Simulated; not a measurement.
Reaction (substitution at a C–C bond): `C=CC(=C)C` + H–F → `C=C(C)F` + `C=C`

Isolated molecules relaxed with PBE0-D4/def2-TZVP; ΔE leaves out vibrations. CCSD(T)/CBS is the MP2 limit (def2-TZVPP, def2-QZVPP) plus CCSD(T) − MP2 in def2-TZVPP, frozen cores. This one scheme is used for every species. DFT in def2-TZVPP. B3LYP here is the variant with VWN-RPA as its local correlation; programs differ in this. HSE06 is defined as in plane-wave codes. One conformer a species, not always the lowest.

`C=CC(=C)C`:

```xyz
13

C     1.317    1.386   -0.553
C     0.034    1.031   -0.520
C    -0.490   -0.206    0.048
C    -1.805   -0.442    0.017
C     0.470   -1.180    0.654
H     1.627    2.326   -0.994
H     2.099    0.757   -0.143
H    -0.709    1.700   -0.946
H    -2.493    0.271   -0.425
H    -2.230   -1.350    0.430
H    -0.052   -2.057    1.038
H     1.026   -0.722    1.477
H     1.207   -1.514   -0.083
```

H–F:

Cartesian coordinates in Å:
```
F 0.243 0.227 0.317
H -0.243 -0.227 -0.317
```

`C=C(C)F`:

```xyz
9

C     0.477    0.201   -1.312
C     0.201    0.434   -0.042
C    -0.473   -0.448    0.938
F     0.549    1.616    0.504
H     0.979    0.944   -1.917
H     0.202   -0.743   -1.760
H     0.186   -0.641    1.789
H    -1.375    0.033    1.324
H    -0.745   -1.396    0.477
```

`C=C`:

```xyz
6

C     0.415    0.254   -0.448
C    -0.415   -0.254    0.448
H     0.055    0.816   -1.303
H     1.489    0.130   -0.365
H    -0.055   -0.816    1.303
H    -1.489   -0.130    0.365
```

```json
{"level": "LDA (SPW92)", "ΔE (kcal/mol)": "12.8", "difference from CCSD(T)/CBS": "-1.9"}
{"level": "PBE-D4", "ΔE (kcal/mol)": "12.1", "difference from CCSD(T)/CBS": "-2.6"}
{"level": "revPBE-D4", "ΔE (kcal/mol)": "13.8", "difference from CCSD(T)/CBS": "-0.9"}
{"level": "BLYP-D4", "ΔE (kcal/mol)": "11.0", "difference from CCSD(T)/CBS": "-3.7"}
{"level": "B97M-V", "ΔE (kcal/mol)": "10.8", "difference from CCSD(T)/CBS": "-3.9"}
{"level": "PBE0-D4", "ΔE (kcal/mol)": "12.8", "difference from CCSD(T)/CBS": "-1.9"}
{"level": "B3LYP-D4", "ΔE (kcal/mol)": "11.3", "difference from CCSD(T)/CBS": "-3.4"}
{"level": "r2SCANh-D4", "ΔE (kcal/mol)": "11.7", "difference from CCSD(T)/CBS": "-3.0"}
{"level": "r2SCAN0-D4", "ΔE (kcal/mol)": "12.2", "difference from CCSD(T)/CBS": "-2.5"}
{"level": "HSE06-D4", "ΔE (kcal/mol)": "12.8", "difference from CCSD(T)/CBS": "-1.9"}
{"level": "BHLYP-D4", "ΔE (kcal/mol)": "11.2", "difference from CCSD(T)/CBS": "-3.5"}
{"level": "CAM-B3LYP-D4", "ΔE (kcal/mol)": "9.7", "difference from CCSD(T)/CBS": "-5.0"}
{"level": "ωB97X-V", "ΔE (kcal/mol)": "9.7", "difference from CCSD(T)/CBS": "-5.0"}
{"level": "ωB97M-V", "ΔE (kcal/mol)": "10.4", "difference from CCSD(T)/CBS": "-4.3"}
{"level": "B2PLYP", "ΔE (kcal/mol)": "11.3", "difference from CCSD(T)/CBS": "-3.4"}
{"level": "PBE-QIDH", "ΔE (kcal/mol)": "13.9", "difference from CCSD(T)/CBS": "-0.8"}
{"level": "PBE", "ΔE (kcal/mol)": "10.3", "difference from CCSD(T)/CBS": "-4.4"}
{"level": "revPBE", "ΔE (kcal/mol)": "9.1", "difference from CCSD(T)/CBS": "-5.6"}
{"level": "BLYP", "ΔE (kcal/mol)": "7.4", "difference from CCSD(T)/CBS": "-7.3"}
{"level": "r2SCAN", "ΔE (kcal/mol)": "10.8", "difference from CCSD(T)/CBS": "-3.9"}
{"level": "PBE0", "ΔE (kcal/mol)": "11.3", "difference from CCSD(T)/CBS": "-3.4"}
{"level": "B3LYP", "ΔE (kcal/mol)": "8.6", "difference from CCSD(T)/CBS": "-6.1"}
{"level": "r2SCANh", "ΔE (kcal/mol)": "11.1", "difference from CCSD(T)/CBS": "-3.6"}
{"level": "r2SCAN0", "ΔE (kcal/mol)": "11.6", "difference from CCSD(T)/CBS": "-3.1"}
{"level": "HSE06", "ΔE (kcal/mol)": "11.4", "difference from CCSD(T)/CBS": "-3.3"}
{"level": "BHLYP", "ΔE (kcal/mol)": "9.1", "difference from CCSD(T)/CBS": "-5.6"}
{"level": "CAM-B3LYP", "ΔE (kcal/mol)": "8.2", "difference from CCSD(T)/CBS": "-6.5"}
{"level": "LC-ωPBE", "ΔE (kcal/mol)": "9.3", "difference from CCSD(T)/CBS": "-5.4"}
{"level": "RPA@PBE/def2-TZVPP", "ΔE (kcal/mol)": "12.0", "difference from CCSD(T)/CBS": "-2.7"}
{"level": "HF/def2-SVP", "ΔE (kcal/mol)": "5.8", "difference from CCSD(T)/CBS": "-8.9"}
{"level": "CCSD/def2-SVP", "ΔE (kcal/mol)": "9.9", "difference from CCSD(T)/CBS": "-4.8"}
{"level": "HF/def2-TZVPP", "ΔE (kcal/mol)": "7.0", "difference from CCSD(T)/CBS": "-7.7"}
{"level": "MP2/def2-TZVPP", "ΔE (kcal/mol)": "17.0", "difference from CCSD(T)/CBS": "2.3"}
{"level": "SCS-MP2/def2-TZVPP", "ΔE (kcal/mol)": "14.3", "difference from CCSD(T)/CBS": "-0.4"}
{"level": "CCSD(T)/def2-TZVPP", "ΔE (kcal/mol)": "13.6", "difference from CCSD(T)/CBS": "-1.1"}
{"level": "HF/def2-QZVPP", "ΔE (kcal/mol)": "7.1", "difference from CCSD(T)/CBS": "-7.6"}
{"level": "MP2/def2-QZVPP", "ΔE (kcal/mol)": "17.7", "difference from CCSD(T)/CBS": "3.0"}
{"level": "HF/CBS(def2)", "ΔE (kcal/mol)": "7.1", "difference from CCSD(T)/CBS": "-7.6"}
{"level": "MP2/CBS(def2)", "ΔE (kcal/mol)": "18.1", "difference from CCSD(T)/CBS": "3.4"}
{"level": "CCSD/CBS(def2)", "ΔE (kcal/mol)": "13.7", "difference from CCSD(T)/CBS": "-1.0"}
{"level": "CCSD(T)/CBS", "ΔE (kcal/mol)": "14.7", "difference from CCSD(T)/CBS": "0"}
```

Largest T1 diagnostic among the species: 0.011.

Leaving LDA and LC-ωPBE aside and taking each functional with its dispersion term where it has one, the values spread over 4.2 kcal/mol, from CAM-B3LYP-D4 to PBE-QIDH. LDA lies +2.4 kcal/mol from PBE without D4. From PBE to PBE0 (25 % exact exchange), in def2-TZVPP and without D4, ΔE moves by +1.0 kcal/mol. The D4 term adds +2.8 kcal/mol with B3LYP and +1.5 kcal/mol with PBE0; it sums over pairs of atoms, weighted by their polarisabilities, and B3LYP, whose exchange is more repulsive, gets the larger term.

CCSD(T)/CBS has its own doubt, a few kJ/mol and more with outer-core shells, so smaller differences from it don't rank the levels.

Wall times of runs on species here (2 to 13 atoms): revPBE-D4/def2-TZVPP single point (4 runs), 0.15 to 2.1 s each on 2 to 4 threads; PBE-D4/def2-TZVPP single point (4 runs), 0.2 to 2.7 s each on 2 to 4 threads; LC-wPBE/def2-TZVPP single point (3 runs), 0.65 to 2.5 s each on 2 to 4 threads; wB97X-V/def2-TZVPP single point (4 runs), 0.4 to 7.5 s each on 2 to 4 threads; CCSD(T)/def2-QZVPP single point (2 runs), 0.75 to 7 s each on 2 threads, plus one NVIDIA H100 GPU for one of the runs; PBE0-D4/def2-TZVP vibrational analysis (4 runs), 1.2 s to 2.7 min each on 2 to 4 threads. They ran on AMD EPYC 7R13 or Arm Neoverse V1 (where recorded). Some hosts and some GPUs were shared, and the program was a development build.
